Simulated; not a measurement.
## HBN, doublet along the scale of all distances

Starting geometry (PBE0/def2-TZVP stationary point for this spin, not checked as a minimum):

```yaml
atoms:
  - { symbol: B, position_ang: [0.0000, 0.0000, 0.0439] }
  - { symbol: N, position_ang: [0.0000, 0.0000, -1.2617] }
  - { symbol: H, position_ang: [0.0000, 0.0000, 1.2178] }
```

From there all distances are scaled together; atoms are numbered as listed. Energies are in eV, counted from the starting geometry at the same level.

Basis 6-31G. Correlated methods freeze the noble-gas cores. R marks a restricted (for open shells ROHF) determinant. Active spaces: valence = (9e, 9o) chosen from the atoms' valence shells.

Coupled cluster chose its determinant by a search with trial CCSD, here up to 0.09 eV above the lowest Hartree–Fock solution of its kind, and MP2 stands on that determinant too. Runs in a small pair space aren't shown, since their orbitals change along the scan. A value is left out where its run failed or describes another state than the reference as far as symmetry and spin tell, or, spin-broken singlets apart, can't be checked. The reference follows the lowest state, whose symmetry changes from Σ⁺ or Δ to Π between 0.869 and 1.000.

Full CI is exact within this basis and frozen core; it isn't the basis-set limit.

| scale of all distances | full CI | unpaired electrons (full CI) | error RMP2 | error RCCSD | error RCCSD(T) | error NEVPT2 (valence space) | error MRCISD (valence space) | error MRCISD+Q (valence space) |
| --- | --- | --- | --- | --- | --- | --- | --- | --- |
| 0.869 | 1.847 | 1.06 | -0.003 | -0.017 | -0.009 | -0.006 | 0.003 | 0.009 |
| 1.000 | 0.000 | 1.07 | 0.000 | 0.000 | 0.000 | 0.000 | 0.000 | 0.000 |
| 1.104 | 0.261 | 1.11 | 0.073 | 0.064 | 0.012 | -0.010 | 0.002 | 0.002 |
| 1.297 | 2.341 | 1.29 | 0.413 | 0.226 | 0.033 | -0.011 | 0.007 | 0.007 |
| 1.528 | 4.968 | 1.84 | 1.784 | 0.424* | 0.055* | 0.020 | 0.013 | 0.008 |
| 1.778 | 6.790 | 3.37 | 2.430 | 0.762* | 0.342* | 0.077 | 0.016 | 0.012 |
| 1.991 | 7.369 | 4.67 | 2.981 | 1.382* | 0.722* | 0.087 | 0.002 | 0.003 |
| 2.384 | 7.493 | 5.04 | – | – | – | 0.076 | -0.017 | -0.013 |

An asterisk marks runs whose energy the program itself flagged as in doubt.

Unpaired electrons are Σ n²(2−n)² over natural occupations. Errors are those of relative energies. In total energy the starting point itself misses full CI by: RMP2 0.614, RCCSD 0.166, RCCSD(T) 0.037, NEVPT2 (valence space) 0.361, MRCISD (valence space) 0.044, MRCISD+Q (valence space) 0.013 eV.

Spread of the error over the points with a reference, to 2.384 (largest less smallest): MRCISD+Q (valence space) 0.025, MRCISD (valence space) 0.033, NEVPT2 (valence space) 0.098, RCCSD(T) 0.731 (7 of 8 points), RCCSD 1.399 (7 of 8 points), RMP2 2.984 (7 of 8 points) eV.

Going outwards, the relative energy of RMP2 first misses by more than 0.043 eV (1 kcal/mol) at 1.104.

Going outwards, the relative energy of RCCSD first misses by more than 0.043 eV (1 kcal/mol) at 1.104.

Going outwards, the relative energy of RCCSD(T) first misses by more than 0.043 eV (1 kcal/mol) at 1.528.

Going outwards, the relative energy of NEVPT2 (valence space) first misses by more than 0.043 eV (1 kcal/mol) at 1.778.

MRCISD+Q (valence space) stays parallel to the reference within 0.025 eV over the points shown.

Time and hardware: 192 timed runs behind this (inputs of 3 atoms; 5 unconverged or failed) lasted 0.18 s to 16 min of wall time each (median 2.6 s), on one thread of Arm Neoverse V1. For example: PBE0/6-31G (8 runs), 0.54 to 2.7 s each; CCSD(T)/6-31G (16 runs), 0.67 to 11 s each; PBE/6-31G (7 runs), 0.64 to 3.9 s each. Launch command: `dft run in.yaml --threads 1 --pin off --events-out ev --progress --plain --max-ram 2393MiB`. Each time covers all that its run computed. The hosts were shared, and the program was a development build.
